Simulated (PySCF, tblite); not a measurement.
# CH2F2: changes of charge

Aim: compute the changes of charge of CH2F2 (`FCF`).

Programs: tblite 0.8.0 and PySCF 2.14.0, with routines of our own; each step states its level. All values are computed. Atoms count from 0.

## 1. The system as given

5 atoms, charge 0, multiplicity 1; geometry from: start built from the parent or by distance geometry.

## 2. Geometry optimisation with GFN2-xTB

The job: settings as JSON, then the geometry in Å.

```
{"job": {"kind": "relax", "xc": "GFN2-xTB", "basis": "xTB"}, "charge": 0, "multiplicity": 1}
F     -1.092400    -0.764700    -0.064300
C     -0.009300     0.054700    -0.033600
F      1.174400    -0.705800    -0.074900
H     -0.011300     0.606900     0.940400
H     -0.044200     0.814500    -0.802000
```

Launch:

```sh
$ OMP_NUM_THREADS=1 python redox_run.py task.json out
```

The driver reads the jobs from task.json and runs them one after another.

Standard output:

```text
step      E/eV     max force
  0    -343.18484    2.047
  1    -343.27561    0.999
  2    -343.30917    0.685
  3    -343.32156    0.430
  4    -343.33072    0.204
  5    -343.33207    0.103
  6    -343.33259    0.055
  7    -343.33274    0.046
  8    -343.33291    0.036
  9    -343.33296    0.017
 10    -343.33297    0.003
```

Along the way:

```csv
step,energy from step 0 (eV),largest force (eV/Å)
0,0.0000,2.0473
1,-0.0908,0.9994
2,-0.1243,0.6852
3,-0.1367,0.4303
4,-0.1459,0.2039
5,-0.1472,0.1030
6,-0.1477,0.0550
7,-0.1479,0.0458
8,-0.1481,0.0362
9,-0.1481,0.0170
10,-0.1481,0.0033
```

Close pairs (by a distance rule), those that changed most:

```csv
bond,before (Å),after (Å),change (Å)
C1–F2,1.408,1.344,-0.063
C1–H3,1.120,1.099,-0.021
C1–H4,1.081,1.099,+0.018
F0–C1,1.358,1.344,-0.014
```

The final coordinates are the input of the step that follows.

## 3. Harmonic vibrations with GFN2-xTB

The job: settings as JSON, then the geometry in Å.

```
{"job": {"kind": "ir", "xc": "GFN2-xTB", "basis": "xTB"}, "charge": 0, "multiplicity": 1}
F     -1.059335    -0.748688    -0.073450
C      0.000868     0.074234     0.000907
F      1.116614    -0.669559    -0.091067
H     -0.009571     0.578413     0.977038
H     -0.031331     0.771305    -0.847799
```

Standard output:

```text
mode    cm-1     km/mol
  1     478.9     15.55
  2    1061.0     23.86
  3    1063.1    207.93
  4    1075.2    101.22
  5    1204.3      0.00
  6    1306.9     15.45
  7    1406.0      0.05
  8    2921.6     29.90
  9    2924.0     18.03
ZPE 80.396  H(298)-E 91.257  G(298)-E 17.523 kJ/mol  S 247.31 J/(mol K)
```

The strongest bands and the atoms that carry them (share of the mass-weighted mode):

```csv
cm⁻¹,km/mol,atoms
479,15.6,"F2 41 %, F0 41 %, C1 15 %"
1061,23.9,"C1 32 %, H3 31 %, H4 31 %"
1063,207.9,"C1 57 %, F0 19 %, F2 18 %"
1075,101.2,"C1 51 %, F2 22 %, F0 22 %"
1307,15.4,"H4 43 %, H3 43 %, C1 13 %"
2922,29.9,"H4 59 %, H3 37 %"
2924,18.0,"H3 56 %, H4 35 %"
```

## 4. Relaxing the molecule at PBE0-D3(BJ)/def2-SVP

The job: settings as JSON, then the geometry in Å.

```
{"job": {"xc": "PBE0", "basis": "def2-SVP", "d3": "d3bj", "grid": 1, "kind": "geom"}, "charge": 0, "multiplicity": 1}
F     -1.059335    -0.748688    -0.073450
C      0.000868     0.074234     0.000907
F      1.116614    -0.669559    -0.091067
H     -0.009571     0.578413     0.977038
H     -0.031331     0.771305    -0.847799
```

Standard output:

```text
step   0  E = -238.56274739  max force = 0.009619
step   1  E = -238.56289080  max force = 0.003531
step   2  E = -238.56291423  max force = 0.000122
step   3  E = -238.56291663  max force = 0.000090
optimisation converged
```

It took 2.3 s on 1 thread of Arm Neoverse V1, shared host.

Along the way:

```csv
step,energy from step 0 (eV),largest force component (eV/Å)
0,0.0000,0.4946
1,-0.0039,0.1816
2,-0.0045,0.0063
3,-0.0046,0.0046
```

Close pairs (by a distance rule), those that changed most:

```csv
bond,before (Å),after (Å),change (Å)
C1–H4,1.099,1.104,+0.006
C1–H3,1.099,1.104,+0.006
F0–C1,1.344,1.344,+0.000
C1–F2,1.344,1.344,-0.000
```

The end geometry stands in the next job.

```csv
at the end point,value
point group (found at 0.08 Å tolerance),C2v
"rotational constants (GHz, main isotopes)","50.302, 10.676, 9.356"
dipole moment (D),1.80
```

## 5. Harmonic vibrations (CH2F2): PBE0-D3(BJ)/def2-SVP

The job: settings as JSON, then the geometry in Å.

```
{"job": {"xc": "PBE0", "basis": "def2-SVP", "d3": "d3bj", "grid": 2, "kind": "hessian"}, "charge": 0, "multiplicity": 1}
F     -1.081210    -0.728732    -0.071616
C      0.002471     0.063385     0.001114
F      1.110160    -0.688056    -0.120308
H      0.015103     0.565683     0.984590
H     -0.029258     0.792292    -0.828069
```

Standard output:

```text
coarse grid: 4504 points
cycle   1  E = -238.4629432597  dE =  2.709e-01  |g| = 6.402e-01  |ddm| = 2.042e+00
cycle   2  E = -238.4048014128  dE =  5.814e-02  |g| = 8.838e-01  |ddm| = 9.259e-01
cycle   3  E = -238.5310527228  dE = -1.263e-01  |g| = 2.324e-02  |ddm| = 5.412e-01
cycle   4  E = -238.5311437313  dE = -9.101e-05  |g| = 3.108e-03  |ddm| = 1.434e-02
cycle   5  E = -238.5311454302  dE = -1.699e-06  |g| = 2.804e-04  |ddm| = 2.372e-03
final grid: 45160 points
cycle   6  E = -238.5628949341  dE = -1.351e-05  |g| = 5.306e-03  |ddm| = 9.794e-03
cycle   7  E = -238.5628918058  dE =  3.128e-06  |g| = 6.960e-03  |ddm| = 7.668e-03
cycle   8  E = -238.5629003815  dE = -8.576e-06  |g| = 3.994e-04  |ddm| = 4.218e-03
cycle   9  E = -238.5629004132  dE = -3.166e-08  |g| = 8.895e-05  |ddm| = 4.125e-04
cycle  10  E = -238.5629004146  dE = -1.386e-09  |g| = 7.684e-06  |ddm| = 6.228e-05
cycle  11  E = -238.5629004146  dE = -7.276e-12  |g| = 1.775e-06  |ddm| = 5.549e-06
converged SCF energy = -238.5629004146

mode    cm-1
  1     546.1
  2    1170.9
  3    1175.2
  4    1192.1
  5    1279.0
  6    1484.5
  7    1525.5
  8    3055.9
  9    3130.8
ZPE 87.088  H(298)-E 97.709  G(298)-E 24.302 kJ/mol  S 246.21 J/(mol K)
```

Run time: 9.3 s. Hardware: 1 thread of Arm Neoverse V1, shared host; peak memory 0.67 GiB.

Zero-point energy 87.09 kJ/mol (xTB gave 80.40).

## 6. Single point (CH2F2): PBE0-D3(BJ)/ma-def2-TZVP

Geometry: PBE0-D3(BJ)/def2-SVP.

The job: settings as JSON, then the geometry in Å.

```
{"job": {"kind": "sp", "xc": "PBE0", "basis": "ma-def2-TZVP", "d3": "d3bj", "grid": 2}, "charge": 0, "multiplicity": 1}
F     -1.081210    -0.728732    -0.071616
C      0.002471     0.063385     0.001114
F      1.110160    -0.688056    -0.120308
H      0.015103     0.565683     0.984590
H     -0.029258     0.792292    -0.828069
```

Standard output:

```text
coarse grid: 4504 points
cycle   1  E = -238.7910361582  dE =  2.918e-01  |g| = 6.251e-01  |ddm| = 1.410e+00
cycle   2  E = -238.7252026886  dE =  6.583e-02  |g| = 9.294e-01  |ddm| = 6.845e-01
cycle   3  E = -238.8508243457  dE = -1.256e-01  |g| = 2.816e-02  |ddm| = 3.885e-01
cycle   4  E = -238.8509208572  dE = -9.651e-05  |g| = 9.022e-03  |ddm| = 1.674e-02
cycle   5  E = -238.8509327169  dE = -1.186e-05  |g| = 2.763e-03  |ddm| = 6.430e-03
cycle   6  E = -238.8509343882  dE = -1.671e-06  |g| = 1.661e-04  |ddm| = 1.801e-03
final grid: 45160 points
cycle   7  E = -238.8569638013  dE = -4.191e-05  |g| = 4.415e-03  |ddm| = 2.323e-02
cycle   8  E = -238.8569624476  dE =  1.354e-06  |g| = 5.423e-03  |ddm| = 4.463e-03
cycle   9  E = -238.8569675223  dE = -5.075e-06  |g| = 6.530e-04  |ddm| = 2.412e-03
cycle  10  E = -238.8569675808  dE = -5.845e-08  |g| = 1.863e-04  |ddm| = 4.188e-04
cycle  11  E = -238.8569675862  dE = -5.427e-09  |g| = 1.710e-05  |ddm| = 9.265e-05
converged SCF energy = -238.8569675862
```

Wall time 1.2 s (1 thread of Arm Neoverse V1, shared host).

## 7. Single point (CH2F2+ (doublet)): PBE0-D3(BJ)/ma-def2-TZVP

Geometry: PBE0-D3(BJ)/def2-SVP, that of another charge or spin state.

The job: settings as JSON, then the geometry in Å.

```
{"job": {"kind": "sp", "xc": "PBE0", "basis": "ma-def2-TZVP", "d3": "d3bj", "grid": 2}, "charge": 1, "multiplicity": 2}
F     -1.081210    -0.728732    -0.071616
C      0.002471     0.063385     0.001114
F      1.110160    -0.688056    -0.120308
H      0.015103     0.565683     0.984590
H     -0.029258     0.792292    -0.828069
```

Standard output:

```text
final grid: 45160 points
cycle   1  E = -238.3662353895  dE = -1.728e-02  |g| = 2.512e-01  |ddm| = 3.060e-01
cycle   2  E = -238.3599908325  dE =  6.245e-03  |g| = 2.933e-01  |ddm| = 2.155e-01
cycle   3  E = -238.3829838034  dE = -2.299e-02  |g| = 6.411e-02  |ddm| = 1.279e-01
cycle   4  E = -238.3845126601  dE = -1.529e-03  |g| = 3.055e-03  |ddm| = 2.899e-02
cycle   5  E = -238.3845199306  dE = -7.270e-06  |g| = 1.850e-03  |ddm| = 3.205e-03
cycle   6  E = -238.3845217038  dE = -1.773e-06  |g| = 3.363e-04  |ddm| = 1.355e-03
cycle   7  E = -238.3845217950  dE = -9.127e-08  |g| = 1.498e-04  |ddm| = 4.119e-04
cycle   8  E = -238.3845217929  dE =  2.129e-09  |g| = 1.919e-04  |ddm| = 1.556e-04
cycle   9  E = -238.3845218054  dE = -1.255e-08  |g| = 1.478e-05  |ddm| = 9.529e-05
cycle  10  E = -238.3845218056  dE = -1.514e-10  |g| = 1.808e-06  |ddm| = 1.808e-05
converged SCF energy = -238.3845218056
```

Run time: 2.5 s. Hardware: 1 thread of Arm Neoverse V1, shared host.

## 8. Relaxing the molecule with GFN2-xTB

This step treats CH₂F₂+ (doublet), labelled `FC[F+]` (the label fixes atoms and charge, not where charge and spin sit).

The job: settings as JSON, then the geometry in Å.

```
{"job": {"kind": "relax", "xc": "GFN2-xTB", "basis": "xTB"}, "charge": 1, "multiplicity": 2}
F     -1.065000    -0.734800    -0.076900
C     -0.008300     0.072000    -0.021900
F      1.127600    -0.695700    -0.117100
H      0.012600     0.580300     0.964000
H     -0.032500     0.788500    -0.816700
```

Standard output:

```text
step      E/eV     max force
  0    -326.10144    3.796
  1    -326.27383    0.432
  2    -326.27913    0.230
  3    -326.28225    0.190
  4    -326.28679    0.198
  5    -326.28875    0.167
  6    -326.29023    0.081
  7    -326.29050    0.032
  8    -326.29054    0.019
  9    -326.29056    0.017
 10    -326.29057    0.010
 11    -326.29058    0.004
```

Along the way:

```csv
step,energy from step 0 (eV),largest force (eV/Å)
0,0.0000,3.7961
1,-0.1724,0.4315
2,-0.1777,0.2304
3,-0.1808,0.1905
4,-0.1853,0.1978
5,-0.1873,0.1673
6,-0.1888,0.0814
7,-0.1891,0.0318
8,-0.1891,0.0190
9,-0.1891,0.0172
10,-0.1891,0.0103
11,-0.1891,0.0037
```

Close pairs (by a distance rule), those that changed most:

```csv
bond,before (Å),after (Å),change (Å)
C1–H4,1.070,1.145,+0.075
C1–F2,1.374,1.301,-0.073
C1–H3,1.109,1.145,+0.036
F0–C1,1.331,1.302,-0.029
```

The end geometry stands in the next job.

## 9. Harmonic vibrations with GFN2-xTB

The job: settings as JSON, then the geometry in Å.

```
{"job": {"kind": "ir", "xc": "GFN2-xTB", "basis": "xTB"}, "charge": 1, "multiplicity": 2}
F     -1.054666    -0.749124    -0.079527
C      0.006916     0.001043    -0.013713
F      1.100339    -0.696493    -0.121721
H      0.010637     0.623225     0.947782
H     -0.028717     0.831625    -0.801480
```

Standard output:

```text
mode    cm-1     km/mol
  1     515.6     32.52
  2     763.1     31.39
  3     954.1      0.00
  4    1088.9    112.43
  5    1101.6     76.66
  6    1134.0    146.21
  7    1205.0    108.07
  8    2341.3    367.77
  9    2486.1     93.41
ZPE 69.322  H(298)-E 80.382  G(298)-E 4.829 kJ/mol  S 253.41 J/(mol K)
```

The strongest bands and the atoms that carry them (share of the mass-weighted mode):

```csv
cm⁻¹,km/mol,atoms
516,32.5,"F2 40 %, F0 40 %, C1 18 %"
763,31.4,"C1 39 %, H4 27 %, H3 27 %"
1089,112.4,"H4 45 %, H3 45 %"
1102,76.7,"H3 35 %, H4 35 %, C1 24 %"
1134,146.2,"C1 29 %, F0 21 %, F2 20 %, H3 15 %"
1205,108.1,"C1 70 %, F2 15 %, F0 15 %"
2341,367.8,"H4 47 %, H3 47 %"
2486,93.4,"H3 48 %, H4 47 %"
```

## 10. Geometry optimisation at PBE0-D3(BJ)/def2-SVP

This step treats CH₂F₂+ (doublet), labelled `FC[F+]` (the label fixes atoms and charge, not where charge and spin sit).

The job: settings as JSON, then the geometry in Å.

```
{"job": {"xc": "PBE0", "basis": "def2-SVP", "d3": "d3bj", "grid": 1, "kind": "geom"}, "charge": 1, "multiplicity": 2}
F     -1.054666    -0.749124    -0.079527
C      0.006916     0.001043    -0.013713
F      1.100339    -0.696493    -0.121721
H      0.010637     0.623225     0.947782
H     -0.028717     0.831625    -0.801480
```

Standard output:

```text
step   0  E = -238.10826574  max force = 0.063573
step   1  E = -238.10210690  max force = 0.081533
step   2  E = -238.10978835  max force = 0.043756
step   3  E = -238.11312722  max force = 0.009018
step   4  E = -238.11323379  max force = 0.000784
step   5  E = -238.11323714  max force = 0.000408
step   6  E = -238.11323784  max force = 0.000378
optimisation converged
```

It took 6 s on 1 thread of Arm Neoverse V1, shared host.

Relaxation path: (the energy doesn't fall at every step)

```csv
step,energy from step 0 (eV),largest force component (eV/Å)
0,0.0000,3.2691
1,0.1676,4.1926
2,-0.0414,2.2500
3,-0.1323,0.4637
4,-0.1352,0.0403
5,-0.1353,0.0210
6,-0.1353,0.0194
```

Close pairs (by a distance rule), those that changed most:

```csv
bond,before (Å),after (Å),change (Å)
C1–H4,1.145,1.179,+0.034
C1–H3,1.145,1.179,+0.033
F0–C1,1.302,1.269,-0.033
C1–F2,1.301,1.269,-0.033
```

The final coordinates are the input of the step that follows.

```csv
at the end point,value
point group (found at 0.08 Å tolerance),C2v
"rotational constants (GHz, main isotopes)","56.388, 11.073, 9.727"
⟨S²⟩,0.754
```

## 11. Harmonic vibrations (CH₂F₂+ (doublet), FC[F+]): PBE0-D3(BJ)/def2-SVP

The job: settings as JSON, then the geometry in Å.

```
{"job": {"xc": "PBE0", "basis": "def2-SVP", "d3": "d3bj", "grid": 2, "kind": "hessian"}, "charge": 1, "multiplicity": 2}
F     -1.106094     0.686052     0.092429
C     -0.063133    -0.028289    -0.015866
F     -0.239920    -1.274494    -0.174933
H      0.734132     0.209911     0.818766
H      0.708904     0.417506    -0.787828
```

Standard output:

```text
coarse grid: 4504 points
cycle   1  E = -237.9797381919  dE =  9.273e-01  |g| = 4.930e-01  |ddm| = 1.504e+00
cycle   2  E = -237.8827609319  dE =  9.698e-02  |g| = 7.632e-01  |ddm| = 7.945e-01
cycle   3  E = -238.0828435899  dE = -2.001e-01  |g| = 5.993e-02  |ddm| = 4.674e-01
cycle   4  E = -238.0839711688  dE = -1.128e-03  |g| = 1.702e-02  |ddm| = 4.929e-02
cycle   5  E = -238.0840922247  dE = -1.211e-04  |g| = 2.413e-03  |ddm| = 1.630e-02
cycle   6  E = -238.0840971722  dE = -4.948e-06  |g| = 8.534e-04  |ddm| = 3.369e-03
final grid: 45160 points
cycle   7  E = -238.1131855676  dE = -8.093e-06  |g| = 2.523e-03  |ddm| = 4.490e-03
cycle   8  E = -238.1131825540  dE =  3.014e-06  |g| = 3.958e-03  |ddm| = 3.677e-03
cycle   9  E = -238.1131877383  dE = -5.184e-06  |g| = 2.745e-04  |ddm| = 2.263e-03
cycle  10  E = -238.1131877603  dE = -2.200e-08  |g| = 1.565e-04  |ddm| = 2.473e-04
cycle  11  E = -238.1131877714  dE = -1.112e-08  |g| = 2.626e-05  |ddm| = 1.329e-04
cycle  12  E = -238.1131877722  dE = -7.526e-10  |g| = 4.016e-06  |ddm| = 5.199e-05
cycle  13  E = -238.1131877722  dE = -2.240e-11  |g| = 9.374e-07  |ddm| = 1.020e-05
converged SCF energy = -238.1131877722

mode    cm-1
  1     608.1
  2     656.7
  3    1006.8
  4    1053.3
  5    1102.2
  6    1292.4
  7    1503.5
  8    2175.3
  9    2540.4
ZPE 71.410  H(298)-E 82.360  G(298)-E 7.063 kJ/mol  S 252.55 J/(mol K)
```

Run time: 18 s. Hardware: 1 thread of Arm Neoverse V1, shared host; peak memory 0.77 GiB.

Zero-point energy 71.41 kJ/mol (xTB gave 69.32).

[end of part 1 of 3]
